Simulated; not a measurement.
Molecular dynamics of BFH$_{3}$N

The input (input.yaml):

```yaml
crystal:
  periodic: [false, false, false]
  atoms:
    - { symbol: B, position_ang: [0.029026, 0.007847, 0.088412] }
    - { symbol: "N", position_ang: [0.0057, 0.000702, 1.474747] }
    - { symbol: H, position_ang: [-0.842705, -0.10457, 1.996368] }
    - { symbol: H, position_ang: [0.832816, 0.100059, 2.025722] }
    - { symbol: H, position_ang: [1.020442, 0.130908, -0.538588] }
    - { symbol: F, position_ang: [-1.157879, -0.134945, -0.591661] }
basis:
  gaussian: { orbitals: "6-31G" }
hamiltonian:
  xc: { name: BHLYP }
md:
  timestep: 0.5
  n_steps: 250
  ensemble: nvt_langevin
  temperature: 300.0
  initial_velocities: maxwell_boltzmann
  seed: 621671
  friction: 0.005
```

Launched with:

```bash
$ dft run input.yaml --threads 1 --pin off --max-ram 2048MiB --backend cpu --events-out ev --progress --plain --runs-dir out
```

It starts from a relaxed structure.

Output, in part (one step line in 3, the closing report, with atoms numbered from 0):

```
md step     0: t =     0.00 fs  T =   250.0 K  F+E_penalty+E_count = -4931.26384457 eV  E_kin = 0.193890 eV  (20 SCF iters)
md step     3: t =     1.50 fs  T =   202.9 K  F+E_penalty+E_count = -4931.21240140 eV  E_kin = 0.157377 eV  (23 SCF iters)
md step     6: t =     3.00 fs  T =   209.0 K  F+E_penalty+E_count = -4931.20423477 eV  E_kin = 0.162092 eV  (23 SCF iters)
md step     9: t =     4.50 fs  T =   218.3 K  F+E_penalty+E_count = -4931.19400738 eV  E_kin = 0.169267 eV  (22 SCF iters)
md step    12: t =     6.00 fs  T =   124.9 K  F+E_penalty+E_count = -4931.11872697 eV  E_kin = 0.096839 eV  (23 SCF iters)
md step    15: t =     7.50 fs  T =   125.8 K  F+E_penalty+E_count = -4931.11224838 eV  E_kin = 0.097541 eV  (23 SCF iters)
md step    18: t =     9.00 fs  T =   138.2 K  F+E_penalty+E_count = -4931.12078026 eV  E_kin = 0.107159 eV  (22 SCF iters)
md step    21: t =    10.50 fs  T =    71.0 K  F+E_penalty+E_count = -4931.06546573 eV  E_kin = 0.055056 eV  (23 SCF iters)
md step    24: t =    12.00 fs  T =    96.3 K  F+E_penalty+E_count = -4931.08105176 eV  E_kin = 0.074661 eV  (23 SCF iters)
md step    27: t =    13.50 fs  T =   152.2 K  F+E_penalty+E_count = -4931.11801067 eV  E_kin = 0.118012 eV  (22 SCF iters)
md step    30: t =    15.00 fs  T =   121.2 K  F+E_penalty+E_count = -4931.08849720 eV  E_kin = 0.094002 eV  (23 SCF iters)
md step    33: t =    16.50 fs  T =   149.5 K  F+E_penalty+E_count = -4931.11325839 eV  E_kin = 0.115964 eV  (23 SCF iters)
md step    36: t =    18.00 fs  T =   209.4 K  F+E_penalty+E_count = -4931.16149247 eV  E_kin = 0.162378 eV  (23 SCF iters)
md step    39: t =    19.50 fs  T =   194.4 K  F+E_penalty+E_count = -4931.14009811 eV  E_kin = 0.150806 eV  (23 SCF iters)
md step    42: t =    21.00 fs  T =   211.5 K  F+E_penalty+E_count = -4931.15967020 eV  E_kin = 0.164012 eV  (23 SCF iters)
md step    45: t =    22.50 fs  T =   217.5 K  F+E_penalty+E_count = -4931.16985855 eV  E_kin = 0.168700 eV  (22 SCF iters)
md step    48: t =    24.00 fs  T =   181.9 K  F+E_penalty+E_count = -4931.13321686 eV  E_kin = 0.141083 eV  (22 SCF iters)
md step    51: t =    25.50 fs  T =   201.2 K  F+E_penalty+E_count = -4931.15219133 eV  E_kin = 0.156078 eV  (23 SCF iters)
md step    54: t =    27.00 fs  T =   233.0 K  F+E_penalty+E_count = -4931.18554414 eV  E_kin = 0.180715 eV  (22 SCF iters)
md step    57: t =    28.50 fs  T =   199.8 K  F+E_penalty+E_count = -4931.15878889 eV  E_kin = 0.154986 eV  (21 SCF iters)
md step    60: t =    30.00 fs  T =   188.9 K  F+E_penalty+E_count = -4931.16592761 eV  E_kin = 0.146514 eV  (23 SCF iters)
md step    63: t =    31.50 fs  T =   203.2 K  F+E_penalty+E_count = -4931.17909355 eV  E_kin = 0.157559 eV  (22 SCF iters)
md step    66: t =    33.00 fs  T =   173.0 K  F+E_penalty+E_count = -4931.14954478 eV  E_kin = 0.134143 eV  (23 SCF iters)
md step    69: t =    34.50 fs  T =   160.6 K  F+E_penalty+E_count = -4931.14968076 eV  E_kin = 0.124528 eV  (22 SCF iters)
md step    72: t =    36.00 fs  T =   209.4 K  F+E_penalty+E_count = -4931.16249928 eV  E_kin = 0.162409 eV  (22 SCF iters)
md step    75: t =    37.50 fs  T =   150.5 K  F+E_penalty+E_count = -4931.11795430 eV  E_kin = 0.116715 eV  (23 SCF iters)
md step    78: t =    39.00 fs  T =   153.2 K  F+E_penalty+E_count = -4931.11378612 eV  E_kin = 0.118780 eV  (23 SCF iters)
md step    81: t =    40.50 fs  T =   160.9 K  F+E_penalty+E_count = -4931.11839752 eV  E_kin = 0.124797 eV  (23 SCF iters)
md step    84: t =    42.00 fs  T =   119.0 K  F+E_penalty+E_count = -4931.07834877 eV  E_kin = 0.092295 eV  (23 SCF iters)
md step    87: t =    43.50 fs  T =   127.8 K  F+E_penalty+E_count = -4931.09008223 eV  E_kin = 0.099152 eV  (22 SCF iters)
md step    90: t =    45.00 fs  T =   189.9 K  F+E_penalty+E_count = -4931.12959348 eV  E_kin = 0.147272 eV  (22 SCF iters)
md step    93: t =    46.50 fs  T =   206.1 K  F+E_penalty+E_count = -4931.12385801 eV  E_kin = 0.159838 eV  (22 SCF iters)
md step    96: t =    48.00 fs  T =   241.2 K  F+E_penalty+E_count = -4931.14255754 eV  E_kin = 0.187073 eV  (22 SCF iters)
md step    99: t =    49.50 fs  T =   269.5 K  F+E_penalty+E_count = -4931.16552185 eV  E_kin = 0.209039 eV  (22 SCF iters)
md step   102: t =    51.00 fs  T =   255.5 K  F+E_penalty+E_count = -4931.14146606 eV  E_kin = 0.198122 eV  (22 SCF iters)
md step   105: t =    52.50 fs  T =   257.0 K  F+E_penalty+E_count = -4931.14827843 eV  E_kin = 0.199313 eV  (23 SCF iters)
md step   108: t =    54.00 fs  T =   279.8 K  F+E_penalty+E_count = -4931.17047933 eV  E_kin = 0.217000 eV  (23 SCF iters)
md step   111: t =    55.50 fs  T =   262.7 K  F+E_penalty+E_count = -4931.15709604 eV  E_kin = 0.203709 eV  (23 SCF iters)
md step   114: t =    57.00 fs  T =   274.5 K  F+E_penalty+E_count = -4931.16943838 eV  E_kin = 0.212894 eV  (23 SCF iters)
md step   117: t =    58.50 fs  T =   236.4 K  F+E_penalty+E_count = -4931.15810155 eV  E_kin = 0.183378 eV  (23 SCF iters)
md step   120: t =    60.00 fs  T =   207.6 K  F+E_penalty+E_count = -4931.11288667 eV  E_kin = 0.161004 eV  (23 SCF iters)
md step   123: t =    61.50 fs  T =   195.6 K  F+E_penalty+E_count = -4931.10421118 eV  E_kin = 0.151705 eV  (22 SCF iters)
md step   126: t =    63.00 fs  T =   163.1 K  F+E_penalty+E_count = -4931.09276979 eV  E_kin = 0.126479 eV  (22 SCF iters)
md step   129: t =    64.50 fs  T =   147.2 K  F+E_penalty+E_count = -4931.07057942 eV  E_kin = 0.114151 eV  (23 SCF iters)
md step   132: t =    66.00 fs  T =   192.3 K  F+E_penalty+E_count = -4931.10828889 eV  E_kin = 0.149149 eV  (23 SCF iters)
md step   135: t =    67.50 fs  T =   232.4 K  F+E_penalty+E_count = -4931.13728505 eV  E_kin = 0.180264 eV  (22 SCF iters)
md step   138: t =    69.00 fs  T =   231.2 K  F+E_penalty+E_count = -4931.13398887 eV  E_kin = 0.179299 eV  (23 SCF iters)
md step   141: t =    70.50 fs  T =   253.2 K  F+E_penalty+E_count = -4931.15675177 eV  E_kin = 0.196404 eV  (23 SCF iters)
md step   144: t =    72.00 fs  T =   283.6 K  F+E_penalty+E_count = -4931.17124278 eV  E_kin = 0.219947 eV  (23 SCF iters)
md step   147: t =    73.50 fs  T =   261.7 K  F+E_penalty+E_count = -4931.14875554 eV  E_kin = 0.202932 eV  (23 SCF iters)
md step   150: t =    75.00 fs  T =   275.5 K  F+E_penalty+E_count = -4931.14436879 eV  E_kin = 0.213651 eV  (23 SCF iters)
md step   153: t =    76.50 fs  T =   244.0 K  F+E_penalty+E_count = -4931.12976934 eV  E_kin = 0.189207 eV  (23 SCF iters)
md step   156: t =    78.00 fs  T =   244.8 K  F+E_penalty+E_count = -4931.10855662 eV  E_kin = 0.189871 eV  (23 SCF iters)
md step   159: t =    79.50 fs  T =   235.0 K  F+E_penalty+E_count = -4931.11389536 eV  E_kin = 0.182257 eV  (23 SCF iters)
md step   162: t =    81.00 fs  T =   233.0 K  F+E_penalty+E_count = -4931.11910468 eV  E_kin = 0.180723 eV  (23 SCF iters)
md step   165: t =    82.50 fs  T =   204.6 K  F+E_penalty+E_count = -4931.10262357 eV  E_kin = 0.158654 eV  (22 SCF iters)
md step   168: t =    84.00 fs  T =   205.3 K  F+E_penalty+E_count = -4931.11473217 eV  E_kin = 0.159215 eV  (22 SCF iters)
md step   171: t =    85.50 fs  T =   206.7 K  F+E_penalty+E_count = -4931.12085607 eV  E_kin = 0.160323 eV  (22 SCF iters)
md step   174: t =    87.00 fs  T =   199.4 K  F+E_penalty+E_count = -4931.11518266 eV  E_kin = 0.154663 eV  (22 SCF iters)
md step   177: t =    88.50 fs  T =   240.9 K  F+E_penalty+E_count = -4931.13731109 eV  E_kin = 0.186813 eV  (23 SCF iters)
md step   180: t =    90.00 fs  T =   313.2 K  F+E_penalty+E_count = -4931.16080814 eV  E_kin = 0.242906 eV  (23 SCF iters)
md step   183: t =    91.50 fs  T =   276.6 K  F+E_penalty+E_count = -4931.13948201 eV  E_kin = 0.214555 eV  (23 SCF iters)
md step   186: t =    93.00 fs  T =   243.3 K  F+E_penalty+E_count = -4931.11222515 eV  E_kin = 0.188694 eV  (23 SCF iters)
md step   189: t =    94.50 fs  T =   195.0 K  F+E_penalty+E_count = -4931.07991041 eV  E_kin = 0.151261 eV  (22 SCF iters)
md step   192: t =    96.00 fs  T =   167.5 K  F+E_penalty+E_count = -4931.05358159 eV  E_kin = 0.129885 eV  (23 SCF iters)
md step   195: t =    97.50 fs  T =   149.9 K  F+E_penalty+E_count = -4931.03332954 eV  E_kin = 0.116275 eV  (23 SCF iters)
md step   198: t =    99.00 fs  T =   148.3 K  F+E_penalty+E_count = -4931.02298234 eV  E_kin = 0.114989 eV  (23 SCF iters)
md step   201: t =   100.50 fs  T =   212.6 K  F+E_penalty+E_count = -4931.04615237 eV  E_kin = 0.164899 eV  (22 SCF iters)
md step   204: t =   102.00 fs  T =   290.8 K  F+E_penalty+E_count = -4931.08337570 eV  E_kin = 0.225514 eV  (23 SCF iters)
md step   207: t =   103.50 fs  T =   286.1 K  F+E_penalty+E_count = -4931.09989198 eV  E_kin = 0.221921 eV  (23 SCF iters)
md step   210: t =   105.00 fs  T =   285.3 K  F+E_penalty+E_count = -4931.10812242 eV  E_kin = 0.221303 eV  (22 SCF iters)
md step   213: t =   106.50 fs  T =   333.6 K  F+E_penalty+E_count = -4931.12755662 eV  E_kin = 0.258707 eV  (21 SCF iters)
md step   216: t =   108.00 fs  T =   344.0 K  F+E_penalty+E_count = -4931.13687199 eV  E_kin = 0.266825 eV  (23 SCF iters)
md step   219: t =   109.50 fs  T =   373.9 K  F+E_penalty+E_count = -4931.14672201 eV  E_kin = 0.289999 eV  (23 SCF iters)
md step   222: t =   111.00 fs  T =   391.4 K  F+E_penalty+E_count = -4931.14325571 eV  E_kin = 0.303561 eV  (23 SCF iters)
md step   225: t =   112.50 fs  T =   375.5 K  F+E_penalty+E_count = -4931.12657517 eV  E_kin = 0.291253 eV  (22 SCF iters)
md step   228: t =   114.00 fs  T =   368.6 K  F+E_penalty+E_count = -4931.10961231 eV  E_kin = 0.285899 eV  (22 SCF iters)
md step   231: t =   115.50 fs  T =   303.0 K  F+E_penalty+E_count = -4931.05610085 eV  E_kin = 0.234958 eV  (22 SCF iters)
md step   234: t =   117.00 fs  T =   258.6 K  F+E_penalty+E_count = -4931.01622469 eV  E_kin = 0.200586 eV  (24 SCF iters)
md step   237: t =   118.50 fs  T =   256.8 K  F+E_penalty+E_count = -4931.01600504 eV  E_kin = 0.199201 eV  (24 SCF iters)
md step   240: t =   120.00 fs  T =   246.7 K  F+E_penalty+E_count = -4930.99562794 eV  E_kin = 0.191353 eV  (23 SCF iters)
md step   243: t =   121.50 fs  T =   210.2 K  F+E_penalty+E_count = -4930.97274143 eV  E_kin = 0.163054 eV  (22 SCF iters)
md step   246: t =   123.00 fs  T =   246.2 K  F+E_penalty+E_count = -4930.97769378 eV  E_kin = 0.190962 eV  (23 SCF iters)
md step   249: t =   124.50 fs  T =   288.9 K  F+E_penalty+E_count = -4931.00853682 eV  E_kin = 0.224082 eV  (22 SCF iters)
md step   250: t =   125.00 fs  T =   312.0 K  F+E_penalty+E_count = -4931.02346928 eV  E_kin = 0.241982 eV  (21 SCF iters)
Total energy: -4931.02357718 eV, -181.2117740934 hartree
Atom 0 at    -0.158663     0.112167     0.066112 Å, force     0.437959    -0.274117    -0.165597 eV/Å
Atom 1 at    -0.246224    -0.245837     1.418646 Å, force     0.564472    -0.887567    -0.213691 eV/Å
Atom 2 at    -1.154023    -0.574070     1.711709 Å, force     0.276472     0.064903     0.230014 eV/Å
Atom 3 at     0.532640    -0.616934     1.962631 Å, force    -0.628550     0.897673    -0.297278 eV/Å
Atom 4 at     0.776285     0.500045    -0.577742 Å, force    -0.187410    -0.150571     0.679889 eV/Å
Atom 5 at    -1.297988    -0.105415    -0.665566 Å, force    -0.462944     0.349679    -0.233337 eV/Å
Dipole moment:     0.229289    -0.195339     0.456726 e Å
```

The run went to its last step. The mean temperature of the second half is 16 % below the set value. A run of 0.12 ps of so small a system gives no equilibrium averages. Limits of this set-up: no polarisation functions.

The same pairs are bonded in the first frame and the last. Pairs count as bonded within 1.25 times the sum of covalent radii (0.12 Å more for H–H).

Last frame:

```xyz
6
Properties=species:S:1:pos:R:3
B -0.159 0.112 0.066
N -0.246 -0.246 1.419
H -1.154 -0.574 1.712
H 0.533 -0.617 1.963
H 0.776 0.500 -0.578
F -1.298 -0.105 -0.666
```

Time of the run: 3.4 min on 1 thread of Arm Neoverse V1, on a shared host, peak memory 0.076 GiB.
